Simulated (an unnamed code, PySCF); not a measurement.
Species: C₂H₁₀O₂Si₂, charge 0, multiplicity 1. 
Geometry from a B3LYP-D3(BJ)/def2-TZVP (unnamed code) optimisation:
```xyz
16

C     -1.5280    -1.3501    -0.6206
Si    -0.7512     0.1878     0.0717
C     -1.5494     0.7807     1.6450
O     -0.8685     1.3178    -1.1296
O      0.8315    -0.0915     0.4298
Si     2.2770    -0.5030    -0.2155
H     -2.5808    -1.1845    -0.8570
H     -1.0232    -1.6580    -1.5385
H     -1.4649    -2.1740     0.0931
H     -2.6086     0.9967     1.4916
H     -1.4663     0.0259     2.4298
H     -1.0676     1.6902     2.0118
H     -0.5665     2.2110    -0.9487
H      2.1143    -1.5671    -1.2355
H      2.9120     0.6755    -0.8514
H      3.1514    -0.9984     0.8702
```


Quantity: enthalpy of formation at 298 K (from the atomisation energy, B3LYP-D3(BJ)/def2-TZVP harmonic zero-point and thermal terms from PySCF, and the atoms' enthalpies of formation in the G2/97 table, which holds older values for B and Si; no spin-orbit terms, and no core term in the frozen-core levels), in kcal/mol. Cores are frozen in the correlated levels unless marked. Open shells are spin-unrestricted. No spin-orbit coupling. Non-relativistic. The coupled-cluster limit lacks core correlation, which all-electron functionals hold. Basis-set limits of correlation are two-point, X^-3; Hartree-Fock from the larger set.

| level | program | enthalpy of formation at 298 K (kcal/mol) |
|---|---|---|
| PBE/def2-TZVPD | unnamed code | -192.8 |
| HSE06-D3(BJ)/def2-TZVPD | unnamed code + dftd3 | -186.3 |
| CAM-B3LYP-D4/def2-TZVPD | unnamed code + dftd4 | -204.1 |
| wB97M-V/def2-TZVPD | unnamed code | -200.3 |
| B2GP-PLYP/def2-TZVPD | unnamed code | -176.2 |
| MP2/cc-pV(Q+d)Z | unnamed code | -207.1 |
| SCS-MP2/STO-3G | unnamed code | -159.5 |
| CCSD/cc-pV(D+d)Z | unnamed code | -66.9 |
| CCSD/aug-cc-pV(T+d)Z | unnamed code | -157.5 |
| CCSD(T)/CBS(cc-pV(T+d)Z,cc-pV(Q+d)Z) | unnamed code | -204.7 |
